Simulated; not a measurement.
A calculation on Si (R-3, No. 148, 8 atoms in the primitive rhombohedral cell, a and c given for the larger hexagonal cell; start mp-571520; another form than the element's usual one) returned lattice constant a 9.444 Å, lattice parameter c 5.663 Å, equilibrium volume per atom 18.22 Å³/atom.

**Question.** Which level of theory produced these numbers?
(A) PBE-D4
(B) PBE
(C) PBEsol
(D) LDA

**Answer.** B, PBE

The others give: LDA 9.317 Å, 5.577 Å, 17.47 Å³/atom; PBEsol 9.364 Å, 5.604 Å, 17.73 Å³/atom; PBE-D4 9.345 Å, 5.580 Å, 17.58 Å³/atom.

Unless a cell is named, each level is at its own relaxed cell (LDA 17.47, PBE 18.22, PBE-D4 17.58, PBEsol 17.73 Å³/atom).

Caveats: a distance lies near a switch of the dispersion term, which can move the cell (PBE-D4); the relaxation could not lower the start's symmetry, so the cell can be a saddle point above a distorted one (LDA, PBEsol, PBE-D4, PBE). The program's density-functional and Hartree–Fock values are scalar-relativistic unless marked +SOC, with PAW data made under PBE.

A start named mp-… is a Materials Project structure, which need not be a measured phase.
